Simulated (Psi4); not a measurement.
**C2HN (SMILES C#C[N]) at UPBE/def2-TZVPP**

Aim: the energy change on altering one bond length of C2HN at UPBE/def2-TZVPP, from 2 runs. 

The calculation is run with Psi4 1.11.

### Step 1. The structure to begin with

C2HN has 4 atoms, charge 0, and is taken as a triplet. SMILES: `C#C[N]`. Geometry: relaxed at GFN2-xTB.

Bond lengths: C1–C2 1.271 Å, C2–N3 1.198 Å, C1–H4 1.050 Å. Angles: C1–C2–N3 179.4°, C2–C1–H4 178.8°.

### Step 2. Energy and forces at UPBE/def2-TZVPP

c2hn.json reads:

```json
{
  "schema_name": "qcschema_input",
  "schema_version": 1,
  "molecule": {
    "schema_name": "qcschema_molecule",
    "schema_version": 2,
    "symbols": ["C", "C", "N", "H"],
    "geometry": [-0.74731109, 0.89882933, -0.49936013, 0.67285588, -0.79298577, 0.44569191, 2.02777062, -2.3811683, 1.32175004, -1.95331541, 2.27532474, -1.26810072],
    "molecular_charge": 0,
    "molecular_multiplicity": 3,
    "fix_symmetry": "c1",
    "fix_com": true,
    "fix_orientation": true
  },
  "driver": "gradient",
  "model": {
    "method": "pbe",
    "basis": "def2-TZVPP"
  },
  "keywords": {
    "reference": "uks",
    "puream": true,
    "e_convergence": 1e-09,
    "d_convergence": 1e-08,
    "scf_type": "pk",
    "dft_radial_points": 99,
    "dft_spherical_points": 590,
    "maxiter": 200,
    "scf_properties": ["LOWDIN_CHARGES", "MULLIKEN_CHARGES", "DIPOLE"]
  }
}
```

Run with:

```console
$ psi4 --qcschema c2hn.json -n 1 --memory 1600MB
```

stdout:

```text
Psi4 1.11 release

gradient() will perform analytic gradient computation.

   => Loading Basis Set <=

    Name: DEF2-TZVPP
    Role: ORBITAL
    Keyword: BASIS

         ---------------------------------------------------------
                                   SCF
                              UKS Reference
                        1 Threads,   1525 MiB Core
         ---------------------------------------------------------

  ==> Geometry <==

    Molecular point group: c1
    Full point group: C1

    Geometry (in Bohr), charge = 0, multiplicity = 3:

       Center              X                  Y                   Z               Mass
    ------------   -----------------  -----------------  -----------------  -----------------
         C           -0.747311090000     0.898829330000    -0.499360130000    12.000000000000
         C            0.672855880000    -0.792985770000     0.445691910000    12.000000000000
         N            2.027770620000    -2.381168300000     1.321750040000    14.003074004430
         H           -1.953315410000     2.275324740000    -1.268100720000     1.007825032230

  Running in c1 symmetry.

[... 76 lines left out ...]
    Weights Tolerance      =       1.00E-15
[... 50 lines left out ...]
   @UKS iter   1:  -131.09304965262280   -3.46698e-01   6.03250e-03 ADIIS/DIIS
[... 2 lines left out ...]
   @UKS iter   4:  -131.30072865248158   -1.01208e-01   1.25566e-03 ADIIS/DIIS
[... 2 lines left out ...]
   @UKS iter   7:  -131.30947305825148   -4.47209e-05   2.42841e-05 DIIS
[... 2 lines left out ...]
   @UKS iter  10:  -131.30947973300107   -4.24683e-09   1.80851e-07 DIIS
[... 2 lines left out ...]
   @UKS iter  13:  -131.30947973344763   -8.83915e-12   6.80129e-09 DIIS
[... 10 lines left out ...]
   @S^2 Expected:                2.000000000E+00
[... 2 lines left out ...]
   @S   Observed:                1.000000000E+00
[... 44 lines left out ...]
    Nuclear Repulsion Energy =             47.9786139497560384
[... 2 lines left out ...]
    DFT Exchange-Correlation Energy =     -17.8653070185383029
[... 2 lines left out ...]
    Total Energy =                       -131.3094797334476311
[... 25 lines left out ...]
 Dipole Z            :         -8.1458779            7.6621402           -0.4837377
[... 62 lines left out ...]
  ==> DFT Potential <==

   => LibXC <=

    Version 7.1.2

   => Composite Functional: PBE <=

    PBE GGA Exchange-Correlation Functional

    Deriv               =              1
    GGA                 =           TRUE
    Meta                =          FALSE

    Exchange Hybrid     =          FALSE
    MP2 Hybrid          =          FALSE

   => Exchange Functionals <=

    1.0000     XC_GGA_X_PBE

   => Correlation Functionals <=

    1.0000     XC_GGA_C_PBE

   => LibXC Density Thresholds  <==

    XC_GGA_C_PBE:  1.00E-12
    XC_GGA_X_PBE:  1.00E-15

   => Molecular Quadrature <=

    Radial Scheme          =       TREUTLER
    Pruning Scheme         =           NONE
    Nuclear Scheme         =       TREUTLER

    Blocking Scheme        =         OCTREE
    BS radius alpha        =              1
    Pruning alpha          =              1
    Radial Points          =             99
    Spherical Points       =            590
    Total Points           =         224015
    Total Blocks           =           1699
    Max Points             =            256
    Max Functions          =            106
    Weights Tolerance      =       1.00E-15

  -Total Gradient:
     Atom            X                  Y                   Z
    ------   -----------------  -----------------  -----------------
       1        0.008751377850    -0.010779771167     0.005896079599
       2       -0.000637071705     0.000622419369    -0.000116102463
       3       -0.017796483825     0.021135741798    -0.011871115411
       4        0.009682255325    -0.010978587434     0.006091291228

	total time  =          5 seconds =       0.08 minutes

    Psi4 run time: 0:00:17.73
```

The result, in JSON:

```text
{
 "driver": "gradient",
 "model": {
  "method": "pbe",
  "basis": "def2-TZVPP"
 },
 "success": true,
 "return_result": [0.008751377849546278, -0.010779771166940025, 0.005896079598725186, -0.0006370717054522967, 0.0006224193689360058, -0.00011610246289417425, -0.017796483824586595, 0.02113574179789407, -0.011871115411321048, 0.009682255325113076, -0.010978587434092912, 0.006091291228456544],
 "properties": {
  "calcinfo_nbasis": 107,
  "calcinfo_nmo": 107,
  "calcinfo_nalpha": 11,
  "calcinfo_nbeta": 9,
  "calcinfo_natom": 4,
  "nuclear_repulsion_energy": 47.97861394975604,
  "return_energy": -131.30947973344763,
  "return_gradient": [0.008751377849546278, -0.010779771166940025, 0.005896079598725186, -0.0006370717054522967, 0.0006224193689360058, -0.00011610246289417425, -0.017796483824586595, 0.02113574179789407, -0.011871115411321048, 0.009682255325113076, -0.010978587434092912, 0.006091291228456544],
  "scf_one_electron_energy": -271.20556909573287,
  "scf_two_electron_energy": 109.78278243106749,
  "scf_xc_energy": -17.865307018538303,
  "scf_dipole_moment": [-0.7489389128533048, 0.8716164483851134, -0.4837376706469776],
  "scf_total_energy": -131.30947973344763,
  "scf_total_gradient": [0.008751377849546278, -0.010779771166940025, 0.005896079598725186, -0.0006370717054522967, 0.0006224193689360058, -0.00011610246289417425, -0.017796483824586595, 0.02113574179789407, -0.011871115411321048, 0.009682255325113076, -0.010978587434092912, 0.006091291228456544],
  "scf_iterations": 13
 }
}
```

Run time: 19 s. Hardware: 1 thread of Intel Xeon 6975P-C (Granite Rapids), shared host; peak memory 0.59 GiB.

### Step 3. The distorted shape: the energy at UPBE/def2-TZVPP

c2hn.inp reads:

```
memory 1600 mb

molecule molecule1 {
  0 3
  C     -1.83126367     2.16939992    -1.20021986
  C     -0.41109669     0.47758481    -0.25516783
  N      2.02777062    -2.38116830     1.32175004
  H     -3.03726798     3.54589533    -1.96896045
  units bohr
  symmetry c1
}

set basis def2-TZVPP
set reference uks
set puream true
set e_convergence 1e-09
set d_convergence 1e-08
set scf_type pk
set dft_radial_points 99
set dft_spherical_points 590
set maxiter 200

E, wfn = energy("pbe", return_wfn=True)
oeprop(wfn, "LOWDIN_CHARGES", "MAYER_INDICES", "MULLIKEN_CHARGES", title="PBE")
```

Run with:

```console
$ psi4 -i c2hn.inp -o c2hn.out -n 1
```

c2hn.out, shortened:

```text
[...]
  Running in c1 symmetry.
[...]
  Nuclear repulsion =   36.991631069972080
[...]
   @UKS iter   2:  -125.60149869408313    5.06842e+00   2.38410e-02 ADIIS/DIIS
[...]
   @UKS iter  14:  -131.12205061648604   -2.06560e-09   1.11169e-07 DIIS
[...]
```

Wall time 15 s (1 thread of Intel Xeon 6975P-C (Granite Rapids), shared host); peak memory 0.6 GiB.

### Step 4. What came out

Level: UPBE/def2-TZVPP.

| quantity | value |
| --- | --- |
| first shape: total energy | -131.30948 Eh |
| first shape: dipole moment | 3.17 D |
| first shape: HOMO energy (highest over α and β) | -6.60 eV |
| first shape: LUMO energy (lowest over α and β) | -4.61 eV |
| first shape: ⟨S²⟩ | 2.028 |
| first shape: largest force on an atom | 1.546 eV/Å |
| distorted shape: total energy | -131.12205 Eh |
| distorted shape: dipole moment | 0.50 D |
| distorted shape: HOMO energy (highest over α and β) | -7.13 eV |
| distorted shape: LUMO energy (lowest over α and β) | -5.23 eV |
| distorted shape: ⟨S²⟩ | 2.087 |
| energy change with the C2–N3 bond stretched from 1.198 to 2.157 Å | 5.100 eV |

**Reading.** With the C2–N3 bond stretched from 1.198 to 2.157 Å the energy rises by 5.10 eV (492 kJ/mol). The first shape isn't relaxed at this level, so the change isn't measured from a minimum. The largest force (first shape) is 1.55 eV/Å: the shape isn't a stationary point for this species at this level. Mulliken charges (first shape) run from -0.20 on C1 to +0.31 on H4; they depend strongly on the basis.
